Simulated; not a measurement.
Input for the program: R-CAM-B3LYP/def2-TZVPPD on NH3 (SMILES N) with ghost functions. Files ending in .json are basis or fitting sets from the Basis Set Exchange.

Input:
```yaml
crystal:
  periodic: [false, false, false]
  atoms:
    - {symbol: N, position_ang: [-0.20289106, -0.03619853, 0.25073189]}
    - {symbol: H, position_ang: [0.01978596, 0.13166488, 1.23082627]}
    - {symbol: H, position_ang: [0.61315511, -0.45501647, -0.18129993]}
    - {symbol: H, position_ang: [-0.33970917, 0.86601874, -0.19108999]}
basis:
  gaussian:
    orbitals: def2-TZVPPD.json
    ghost_atoms:
      - {symbol: N, position_ang: [-0.08041426, 0.07487242, 3.46588478]}
      - {symbol: H, position_ang: [-0.90296206, -0.51534139, 3.40895810]}
      - {symbol: H, position_ang: [0.61923088, -0.42665791, 4.00085435]}
      - {symbol: H, position_ang: [-0.33352035, 0.90198183, 3.99415276]}
hamiltonian:
  xc: {name: CAM-B3LYP}
scf: {lower_state_search: off}
```

Output:

```
WARN dft: RAYON_NUM_THREADS=2 ignored (pool sized by the plan → 2); use --threads N
Functional definition: CAM-B3LYP
these checks for a lower state are left out or cut short: stability, starts, cluster_reference, orbital_swaps, neighbouring_geometries, increment
integrals: 0.06 GiB planned
689 factors; their error is unknown
integrals: 0.09 GiB planned
249 factors; integrals over basis functions are off by at most 3.9e-5 eV
mean field: 0.61 GiB planned
mean field evaluation 1: about -1534.4050 eV, gradient 5.1e1 eV
mean field evaluation 2: about -1532.4377 eV, gradient 5.8e1 eV
mean field evaluation 4: about -1539.0532 eV, gradient 1.6e-1 eV
mean field evaluation 8: about -1539.0530 eV, gradient 2.6e-1 eV
mean field evaluation 16: about -1539.0530 eV, gradient 4.1e-6 eV
mean field -1539.05303015 eV, -56.5591556504 hartree, gradient 4.1e-6 eV, S^2 0.000000; 0 other end points of the search recorded, 0 dependent functions left out
reference -1539.05311881 eV, -56.5591589086 hartree; 5, 5 occupied and 171, 171 virtual orbitals, 689 factors
Total energy: -1539.05311881 eV, -56.5591589086 hartree
Checks for a lower state left out: stability, starts, cluster_reference, orbital_swaps, neighbouring_geometries, increment
```

The run converged.

Cost: roughly 0.8 core-seconds.
